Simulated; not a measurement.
# How far each method lies from full CI for HBC, singlet

Geometry: a point of a stretch scan, not a stationary point.

```xyz
3

B     0.0000    0.0000   -0.0064
C     0.0000    0.0000   -1.1644
H     0.0000    0.0000    1.1708
```

Basis 6-31G. Correlated methods freeze the noble-gas cores, which leaves 8 electrons in 18 orbitals. Prefix R: restricted or restricted open-shell reference. Active spaces: valence = (8e, 9o) chosen from the atoms' valence shells.

Full CI is exact within this basis and frozen core; it isn't the basis-set limit.

```
UHF ⟨S²⟩                          : 1.031
T1 diagnostic (RCCSD)             : 0.0202
largest doubles amplitude (RCCSD) : 0.227
```

Task: From what is known of these methods and the diagnostics, rank them by the size of their error in total energy against full CI in 6-31G, smallest first (an estimate: the text doesn't fix the numbers).
A. MRCISD+Q (valence space)
B. CASSCF (valence space)
C. MRCISD (valence space)
D. NEVPT2 (valence space)

Result: A (0.26 kcal/mol), C (0.78 kcal/mol), D (7.14 kcal/mol), B (25.06 kcal/mol).

All errors are against full CI in 6-31G. Within each family the higher level lies nearer, as is usual though not guaranteed.

The restricted determinant belongs to another symmetry than the lowest state (B1); the lowest full-CI state of the determinant's symmetry (A1) lies 0.279 eV higher, and methods that keep that symmetry describe that state.

The full-CI state has the irrep B1 of C2v, in the program's axes (one component, if the state is degenerate).

Its occupations show that no single determinant describes this state well.

Natural occupations of full CI about the gap: 1.977 1.965 1.935 0.997 0.983 0.056 0.026 0.021 0.009 0.007; effectively unpaired electrons, Σ n²(2−n)², 2.04.

Timing: 26 timed runs behind this (inputs of 3 atoms) took 0.24 to 43 s of wall time each (median 2.7 s), on one thread of Arm Neoverse V1. Launch command: `dft run in.yaml --threads 1 --pin off --events-out ev --progress --plain --max-ram 2393MiB`. The hosts were shared with other jobs. The program was a development build.
